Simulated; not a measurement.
**Redistribution: C4H9FO + C3H4F2 → C3H6F2O + C4H7F**

Species: C4H9FO `CCCOCF`, singlet; C3H4F2 `C/C(F)=C/F`, singlet; C3H6F2O `FCCOCF`, singlet; C4H7F `C/C=C(/C)F`, singlet. The partners trade CH3 for F; both sit on C, so the bond types are kept.

Shapes, held fixed at every level: PBE0-D4/def2-TZVP. Flexible molecules stand in one conformer, not always the lowest. Programs: an electronic-structure code. Electronic energies: no zero-point or thermal term.

| level | kind | ΔE (kJ/mol) | less CCSD(T)/CBS estimate |
| --- | --- | --- | --- |
| HF/def2-TZVPP | Hartree–Fock | -32.9 | -7.9 |
| r2SCAN-D4/def2-TZVPP | meta-GGA | -23.9 | +1.1 |
| B3LYP-D4/def2-TZVPP | global hybrid | -24.9 | +0.1 |
| wB97X-V/def2-TZVPP | range-separated hybrid | -24.5 | +0.5 |
| B2PLYP/def2-TZVPP | double hybrid | -26.6 | -1.6 |
| CCSD/def2-TZVPP | coupled cluster or CI | -25.7 | -0.7 |
| CCSD(T)/CBS estimate | coupled cluster or CI | -25.0 | 0.0 |

The highest level, CCSD(T)/CBS estimate, gives ΔE = -25.0 kJ/mol; the levels span -32.9 to -23.9. The column of differences is taken from that level and isn't an error. No measured value is set beside it here. The CBS estimate extrapolates MP2 from def2-TZVPP and def2-QZVPP and adds CCSD(T) − MP2 in the triple-zeta set, cores frozen.

Timing: 22 of the runs behind this (inputs of 9 to 15 atoms) took 1.9 s to 3.5 min of wall time each (median 4.1 s), on 2 to 4 threads of various AMD EPYC and Intel Xeon processors (where recorded), plus one NVIDIA H100 GPU for 5 of the runs. Some hosts and some GPUs were shared, so the times are rough. The program was a development build.
